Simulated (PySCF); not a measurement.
Molecule: SMILES c1c[nH]nn1, C2H3N3.

Bonds (- single, = double, # triple, : aromatic): C1:C2, C2:N3, N3:N4, N4:N5, N5:C1. C1 carries H6; C2 carries H7; N3 carries H8.

Frames of a GFN2-xTB Langevin trajectory at 200 K; GIAO PBE0/pcSseg-1 shieldings in PySCF 2.14.0 with density-fitted response routines, gas phase, non-relativistic; equivalent atoms averaged within each frame.

δ = σ(ref) − σ, references computed at the same level: $^{13}$C (σref 186.93), $^{1}$H (σref 31.72) vs TMS; $^{15}$N (σref 267.73) against NH3. The references are static minima.

Q: How do the shifts (ppm) fluctuate along the trajectory?

A: 
| time (fs) | C1 | C2 | N4 | N5 | N3 | H8 | H6 | H7 |
| --- | --- | --- | --- | --- | --- | --- | --- | --- |
| optimised geometry | 136.1 | 126.9 | 399.9 | 385.7 | 250.2 | 11.21 | 7.89 | 7.71 |
| 250 | 136.2 | 132.4 | 407.7 | 385.4 | 257.4 | 11.40 | 8.12 | 8.09 |
| 425 | 138.0 | 130.1 | 415.5 | 392.2 | 262.6 | 12.12 | 8.10 | 7.13 |
| 625 | 139.6 | 122.2 | 406.6 | 400.3 | 243.2 | 10.25 | 7.38 | 7.59 |
| 800 | 138.5 | 123.4 | 382.5 | 396.8 | 240.3 | 10.77 | 7.67 | 7.58 |
| 1000 | 136.1 | 128.4 | 383.8 | 381.8 | 239.7 | 10.59 | 7.85 | 7.35 |
| mean of frames | 137.7 | 127.3 | 399.2 | 391.3 | 248.6 | 11.02 | 7.83 | 7.55 |
| standard deviation | 1.5 | 4.4 | 15.1 | 7.7 | 10.6 | 0.74 | 0.31 | 0.36 |

5 frames give an uncertainty of the mean of about the standard deviation over 2.2 at best, since frames this close in time may not be independent; classical motion lacks zero-point vibration, and the reference would need the same averaging.

Timing: 6 timed runs behind this (PBE0/pcSseg-1 NMR shielding; inputs of 8 atoms) took 4.4 to 5 s of wall time each (median 4.6 s), on one thread of Intel Xeon at 2.6 GHz (where recorded). Some hosts were shared with other jobs, which can slow a run.
